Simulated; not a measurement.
**Volume per atom (Å³)**

A. K (bcc, Im-3m)
B. Rb (bcc, Im-3m)
C. Cs (bcc, Im-3m)

Computed with an electronic-structure code (plane waves, PAW), the program's default PAW set. Each column's cells were relaxed at that level, without dispersion. B's PBE relaxation left the cell at its starting lattice, so 92.60 is only a rough PBE volume, and B's change from PBE to r2SCAN is rough too: in such soft metals a small leftover pressure shifts the volume noticeably. No structure search was made; lower ones may exist.

| system | PBE | r2SCAN (own geometry) |
|---|---|---|
| A | 73.57 | … |
| B | 92.60 | 94.85 |
| C | 116.57 | … |

Q: Some entries are withheld; supply them.

A: 
- A, r2SCAN (own geometry): 76.50
- C, r2SCAN (own geometry): 122.87

The program is a quantum-chemistry and plane-wave code.
